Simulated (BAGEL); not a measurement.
# C2F2 (SMILES FC#CF) at HF/3-21G (density fitting with qzvpp-jkfit)

Aim: the vertical singlet–triplet gap of C2F2 at HF/3-21G (density fitting with qzvpp-jkfit), from 2 runs. 

Program for the calculation: BAGEL 1.2.2.

8 further runs of the same task are left out: 8 set aside as unsound or not needed.

## (1) The structure to begin with

C2F2: 4 atoms, total charge 0, spin state singlet. As SMILES, `FC#CF`. The shape is that of a PBE0-D4/def2-TZVP optimisation.

Bond lengths: F1–C2 1.277 Å, C2–C3 1.184 Å, C3–F4 1.277 Å. Angles: F1–C2–C3 180.0°, C2–C3–F4 180.0°.

## (2) A single-point energy at HF/3-21G (density fitting with qzvpp-jkfit)

The input, input.json:

```json
{ "bagel": [

{
  "title": "molecule",
  "basis": "3-21g",
  "df_basis": "qzvpp-jkfit",
  "angstrom": "true",
  "geometry": [
    { "atom": "F", "xyz": [   -0.136400,    0.128000,    1.852800 ] },
    { "atom": "C", "xyz": [   -0.033700,    0.030200,    0.583200 ] },
    { "atom": "C", "xyz": [    0.061400,   -0.060400,   -0.593400 ] },
    { "atom": "F", "xyz": [    0.164100,   -0.158200,   -1.863000 ] }
  ]
},
{
  "title": "hf"
},
{
  "title": "print",
  "file": "orbitals.molden",
  "orbitals": "true"
}

]}
```

The run is started by

```console
$ BAGEL_NUM_THREADS=1 BAGEL input.json > input.out
```

What it wrote:

```text
* using 1 threads per process

  ===============================================================
  ===============================================================

  *** Geometry ***

  { "atom" : "F", "xyz" : [     -0.257759,      0.241885,      3.501285 ] },
  { "atom" : "C", "xyz" : [     -0.063684,      0.057070,      1.102088 ] },
  { "atom" : "C", "xyz" : [      0.116029,     -0.114139,     -1.121363 ] },
  { "atom" : "F", "xyz" : [      0.310104,     -0.298955,     -3.520560 ] },

  Number of auxiliary basis functions:      304

  Since a DF basis is specified, we compute 2- and 3-index integrals:
    o Being stored without compression. Storage requirement is 0.003 GB

  Number of basis functions:       36
  Number of electrons      :       30

    * METHOD: MOLECULE                             0.05

  *** RHF ***

  === Nuclear Repulsion ===
    95.5109969519

      * DIIS with orbital gradients will be used.

  === RHF iteration (3-21g) ===
      0       -272.91725737          0.02440728           0.01
      1       -272.96129488          0.01326237           0.01
      2       -272.97557693          0.00198166           0.01
      3       -272.97610960          0.00028499           0.01
      4       -272.97612605          0.00007855           0.01
      5       -272.97612724          0.00001620           0.01
      6       -272.97612728          0.00000194           0.01
      7       -272.97612728          0.00000046           0.01
      8       -272.97612728          0.00000018           0.01
      9       -272.97612728          0.00000002           0.01
     10       -272.97612728          0.00000000           0.01
    * SCF iteration converged.

    * Permanent dipole moment:
           (   -0.000000,     0.000000,     0.000000) a.u.

    * METHOD: HF                                   0.14

    * METHOD: PRINT                                0.01

  ===============================================================
```

It took 0.38 s on 1 thread of AMD EPYC 7B13 (Zen 3), shared host.

## (3) The triplet, same level

The input, input.json:

```json
{ "bagel": [

{
  "title": "molecule",
  "basis": "3-21g",
  "df_basis": "qzvpp-jkfit",
  "angstrom": "true",
  "geometry": [
    { "atom": "F", "xyz": [      -0.136400,       0.128000,       1.852800 ] },
    { "atom": "C", "xyz": [      -0.033700,       0.030200,       0.583200 ] },
    { "atom": "C", "xyz": [       0.061400,      -0.060400,      -0.593400 ] },
    { "atom": "F", "xyz": [       0.164100,      -0.158200,      -1.863000 ] }
  ]
},

{ "title": "uhf", "nopen": 2 },

{ "title": "print", "file": "orbitals.molden", "orbitals": "true" }

]}
```

The run is started by

```console
$ BAGEL_NUM_THREADS=1 BAGEL input.json > input.out
```

What it wrote:

```text
* using 1 threads per process

  ===============================================================
  ===============================================================

  *** Geometry ***

  { "atom" : "F", "xyz" : [     -0.257759,      0.241885,      3.501285 ] },
  { "atom" : "C", "xyz" : [     -0.063684,      0.057070,      1.102088 ] },
  { "atom" : "C", "xyz" : [      0.116029,     -0.114139,     -1.121363 ] },
  { "atom" : "F", "xyz" : [      0.310104,     -0.298955,     -3.520560 ] },

  Number of auxiliary basis functions:      304

  Since a DF basis is specified, we compute 2- and 3-index integrals:
    o Being stored without compression. Storage requirement is 0.003 GB

  Number of basis functions:       36
  Number of electrons      :       30

    * METHOD: MOLECULE                             0.05

  *** Open-shell HF ***

  === Nuclear Repulsion ===
    95.5109969519

      * DIIS with orbital gradients will be used.

  === UHF iteration (3-21g) ===
      0       -272.61932171          0.05527521           0.02
      1       -272.67184576          0.03683705           0.02
      2       -272.69035599          0.02485580           0.01
      3       -272.70379405          0.00111443           0.02
      4       -272.70394939          0.00033282           0.01
      5       -272.70396902          0.00016968           0.01
      6       -272.70397535          0.00001856           0.02
      7       -272.70397546          0.00000569           0.01
      8       -272.70397548          0.00000148           0.01
      9       -272.70397548          0.00000086           0.01
     10       -272.70397548          0.00000035           0.01
     11       -272.70397548          0.00000010           0.02
     12       -272.70397548          0.00000002           0.01
     13       -272.70397548          0.00000001           0.01
    * SCF iteration converged.

    * S^2 (UHF) is 2.0126

    * Permanent dipole moment:
           (   -0.000000,    -0.000000,    -0.000000) a.u.

    * METHOD: UHF                                  0.25

    * METHOD: PRINT                                0.01

  ===============================================================
```

Run time: 0.5 s. Hardware: 1 thread of AMD EPYC 7B13 (Zen 3), shared host.

## (4) Results

Level: HF/3-21G (density fitting with qzvpp-jkfit).

| quantity | value |
| --- | --- |
| singlet: total energy | -272.97613 Eh |
| singlet: dipole moment | 0.00 D |
| singlet: HOMO energy | -11.56 eV |
| singlet: LUMO energy | 6.78 eV |
| singlet: HOMO–LUMO gap | 18.34 eV |
| triplet: total energy | -272.70398 Eh |
| triplet: dipole moment | 0.00 D |
| triplet: ⟨S²⟩ | 2.013 |
| vertical energy of the triplet above the singlet | 7.406 eV |

What this shows: At this shape the triplet lies 7.41 eV (715 kJ/mol) above the singlet.
